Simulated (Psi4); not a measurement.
# C2H3Cl2F (1,1-dichloro-1-fluoroethane): M06-2X/6-31G(d) (spherical functions)

What is the energy change on altering one bond length of C2H3Cl2F (1,1-dichloro-1-fluoroethane) at M06-2X/6-31G* (spherical functions)? 

Program for the calculation: Psi4 1.11.

3 further runs of the same task are left out: 3 that didn't finish.

## Step 1: The structure to begin with

C2H3Cl2F: 8 atoms, total charge 0, spin state singlet. SMILES: `CC(F)(Cl)Cl`. The coordinates come from a PBE0-D4/def2-TZVP relaxation.

Bond lengths: C1–C2 1.502 Å, C2–F3 1.348 Å, C2–Cl4 1.776 Å, C2–Cl5 1.776 Å, C1–H6 1.091 Å, C1–H7 1.091 Å, C1–H8 1.088 Å. Some angles: C1–C2–F3 110.1°, C1–C2–Cl4 111.1°, C1–C2–Cl5 111.1°, F3–C2–Cl4 107.6°, F3–C2–Cl5 107.6°, Cl4–C2–Cl5 109.3°, C2–C1–H6 108.9°, C2–C1–H7 108.9°, C2–C1–H8 110.1°, H6–C1–H7 109.8°.

## Step 2: The energy at M06-2X/6-31G(d) (spherical functions)

input.inp

```
memory 1.6 GB

molecule m {
  C     -0.25227844    -0.95601245     1.22132999
  C      0.37681139     0.73944983    -0.96621697
  F      2.87918672     1.21547184    -1.01553882
  Cl    -0.43917235    -0.70430093    -3.88508794
  Cl    -1.21150342     3.68534389    -0.70486784
  H      0.30878125    -0.02229877     2.97064947
  H      0.78404737    -2.72498507     1.01270423
  H     -2.27163977    -1.34038274     1.26158116
  units bohr
  symmetry c1
}

set globals {
  puream               true
  e_convergence        1e-09
  d_convergence        1e-08
  scf_type             pk
  dft_radial_points    99
  dft_spherical_points 590
}

energy("m06-2x/6-31G*")
print_variables()
```

Launch:

```sh
$ psi4 -n 1 input.inp input.out
```

input.out, cut to the lines that bear on the results:

```text
[...]
  Running in c1 symmetry.
[...]
  Nuclear repulsion =  300.005224920143007
[...]
  Multiplicity = 1
[...]
  Nalpha       = 29
  Nbeta        = 29
[...]
    Number of basis functions: 84
[...]
   @RKS iter   1: -1097.98657370886895   -9.67107e-02   5.87335e-03 ADIIS/DIIS
[...]
   @RKS iter  11: -1098.10352284931423   -9.77707e-12   6.85587e-09 DIIS
[...]
    Orbital Energies [Eh]
    ---------------------
    Doubly Occupied:
       1A   -102.657980     2A   -102.657960     3A    -25.281529
       4A    -10.754026     5A    -10.569393     6A     -9.823390
       7A     -9.823350     8A     -7.545190     9A     -7.545179
      10A     -7.538219    11A     -7.538212    12A     -7.538114
      13A     -7.538109    14A     -1.395003    15A     -1.016272
      16A     -0.934989    17A     -0.863988    18A     -0.723156
      19A     -0.612300    20A     -0.609793    21A     -0.598513
      22A     -0.515043    23A     -0.497323    24A     -0.474791
      25A     -0.451520    26A     -0.412418    27A     -0.392038
      28A     -0.389688    29A     -0.373778
[...]
  @RKS Final Energy: -1098.10352284931423
   => Energetics <=
    Nuclear Repulsion Energy =            300.0052249201430072
    One-Electron Energy =               -2111.5742723212206329
    Two-Electron Energy =                 750.9733000069541049
    DFT Exchange-Correlation Energy =     -37.5077754551908740
    Empirical Dispersion Energy =           0.0000000000000000
    VV10 Nonlocal Energy =                  0.0000000000000000
    Total Energy =                      -1098.1035228493142313
[...]
 Multipole Moments:
 ------------------------------------------------------------------------------------
     Multipole            Electronic (a.u.)      Nuclear  (a.u.)        Total (a.u.)
 ------------------------------------------------------------------------------------
 L = 1.  Multiply by 2.5417464519 to convert [e a0] to [Debye]
 Dipole X            :          1.0537047           -1.2219839           -0.1682792
 Dipole Y            :          3.6066467           -4.0997213           -0.4930747
 Dipole Z            :         -4.7224233            5.3622794            0.6398561
 Magnitude           :                                                    0.8251402
[...]
```

It took 37 s on 1 thread of Intel Xeon at 2.70GHz, shared host; peak memory 1.1 GiB.

## Step 3: The distorted shape: energy and gradient at M06-2X/6-31G(d) (spherical functions)

input.inp

```
memory 1.6 GB

molecule {
  0 1
  C
  C 1 R2
  F 2 R3 1 A3
  Cl 2 R4 3 A4 1 D4
  Cl 2 R5 3 A5 1 D5
  H 1 R6 2 A6 3 D6
  H 1 R7 6 A7 2 D7
  H 1 R8 6 A8 7 D8

  R2 = 1.501941
  R3 = 1.348199
  A3 = 110.13502
  R4 = 1.776496
  A4 = 107.59323
  D4 = -121.18366
  R5 = 3.9082
  A5 = 107.59344
  D5 = 121.18253
  R6 = 1.090507
  A6 = 108.85966
  D6 = 59.80096
  R7 = 1.090511
  A7 = 109.75259
  D7 = 119.05489
  R8 = 1.087994
  A8 = 109.60248
  D8 = 120.41117
  units angstrom
  symmetry c1
  no_reorient
  no_com
}

set globals {
  basis 6-31G*
  puream true
  e_convergence 1e-09
  d_convergence 1e-08
  scf_type pk
  dft_radial_points 99
  dft_spherical_points 590
}

e, wfn = gradient('m06-2x', return_wfn=True)
oeprop(wfn, 'MULLIKEN_CHARGES', 'WIBERG_LOWDIN_INDICES', 'LOWDIN_CHARGES', title='M06-2X')
```

Launch:

```sh
$ psi4 input.inp input.out -n 1
```

input.out, cut to the lines that bear on the results:

```text
[...]
  Running in c1 symmetry.
[...]
  Nuclear repulsion =  236.998637454935221
[...]
  Multiplicity = 1
[...]
  Nalpha       = 29
  Nbeta        = 29
[...]
    Number of basis functions: 84
[...]
   @RKS iter   1: -1097.66392181704259   -3.47822e-01   7.15135e-03 ADIIS/DIIS
[...]
   @RKS iter  21: -1097.92691659109460   -1.18234e-11   9.21379e-09 DIIS
[...]
  @RKS Final Energy: -1097.92691659109460
   => Energetics <=
    Nuclear Repulsion Energy =            236.9986374549352206
    One-Electron Energy =               -1984.8519479273672914
    Two-Electron Energy =                 687.3315638587957892
    DFT Exchange-Correlation Energy =     -37.4051699774584563
    Empirical Dispersion Energy =           0.0000000000000000
    VV10 Nonlocal Energy =                  0.0000000000000000
    Total Energy =                      -1097.9269165910945958
[...]
 Multipole Moments:
 ------------------------------------------------------------------------------------
     Multipole            Electronic (a.u.)      Nuclear  (a.u.)        Total (a.u.)
 ------------------------------------------------------------------------------------
 L = 1.  Multiply by 2.5417464519 to convert [e a0] to [Debye]
 Dipole X            :          0.9733362            1.6114627            2.5847989
 Dipole Y            :         -0.0231599           -1.2042106           -1.2273705
 Dipole Z            :          5.6959429           -7.5628183           -1.8668753
 Magnitude           :                                                    3.4165548
[...]
  -Total Gradient:
     Atom            X                  Y                   Z
    ------   -----------------  -----------------  -----------------
       1        0.032011002916    -0.015360095843    -0.002736551733
       2       -0.067971601797     0.041508268088    -0.001907081049
       3        0.020434322696    -0.039049849024     0.000946752195
       4        0.034042452912     0.000835122240    -0.003123045143
       5       -0.015834412183     0.008845920127     0.007482794115
       6        0.000552392926     0.000876195193     0.002164754117
       7       -0.003523608882     0.003363888098    -0.004182087880
       8        0.000251422029    -0.001000926348     0.001354258113
[...]
```

It took 61 s on 1 thread of Intel Xeon at 2.70GHz, shared host; peak memory 0.96 GiB.

## Step 4: Outcome

At M06-2X/6-31G* (spherical functions):

| quantity | value |
| --- | --- |
| first shape: total energy | -1098.10352 Eh |
| first shape: dipole moment | 2.10 D |
| first shape: HOMO energy | -10.17 eV |
| first shape: LUMO energy | 0.94 eV |
| first shape: HOMO–LUMO gap | 11.11 eV |
| distorted shape: total energy | -1097.92692 Eh |
| distorted shape: dipole moment | 8.68 D |
| distorted shape: HOMO energy | -7.87 eV |
| distorted shape: LUMO energy | -5.26 eV |
| distorted shape: HOMO–LUMO gap | 2.61 eV |
| distorted shape: largest force on an atom | 4.097 eV/Å |
| energy change with the C2–Cl5 bond stretched from 1.776 to 3.908 Å | 4.806 eV |

One bond (distorted shape) is far stretched, which a spin-restricted single reference describes badly; a broken-symmetry solution may lie lower. With the C2–Cl5 bond stretched from 1.776 to 3.908 Å the energy rises by 4.81 eV (464 kJ/mol). The first shape isn't relaxed at this level, so the change isn't measured from a minimum. A restricted reference can't describe the breaking bond well at this length. Mulliken charges (distorted shape) run from -0.56 on C1 to +0.35 on C2; they depend strongly on the basis.
